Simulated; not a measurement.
Consider the formal exchange of groups at a C–F bond: `FC1CC1` + `CF` → `FCC1CC1` + H–F.

Calculated with an electronic-structure code (gas phase, PBE0-D4/def2-TZVP geometries, no zero-point term in ΔE). CBS: MP2 limit from def2 TZ/QZ plus the TZ coupled-cluster correction, frozen cores. This one scheme is used for every species. DFT in def2-TZVPP. B3LYP here is the variant with VWN-RPA as its local correlation; programs differ in this. HSE06 is defined as in plane-wave codes. Each species was taken in one conformer, which may not be the lowest.

**Question.** Is it downhill or uphill in electronic energy at CCSD(T)/CBS, and by how much? (Estimate.)

**Answer.** Computed: Downhill: ΔE = -71.3 kJ/mol.

**Question.** What do these levels give: HSE06-D4, PBE, B3LYP, CCSD(T)/def2-SVP, SCS-MP2/def2-TZVPP, HF/CBS(def2)? (An estimate is asked.)

**Answer.** The program gave: HSE06-D4 -61.6, PBE -53.2, B3LYP -46.4, CCSD(T)/def2-SVP -55.6, SCS-MP2/def2-TZVPP -68.5, HF/CBS(def2) -43.7 kJ/mol.

Largest T1 diagnostic among the species: 0.010.

In def2-TZVPP, CCSD(T) changes the Hartree–Fock value by −23.8 kJ/mol (the triples alone add −2.3 kJ/mol) and MP2 changes it by −34.7 kJ/mol. The D4 term adds −7.4 kJ/mol with B3LYP and −4.1 kJ/mol with PBE0; it sums over pairs of atoms, weighted by their polarisabilities, and B3LYP, whose exchange is more repulsive, gets the larger term.

Wall times of runs on species here (2 to 12 atoms): CCSD(T)/def2-SVP single point (4 runs), 0.15 to 5.5 s each; PBE0-D4/def2-TZVP vibrational analysis (4 runs), 1.2 s to 2.2 min each. They ran on 2 to 4 threads (processor not recorded). The program was a development build.
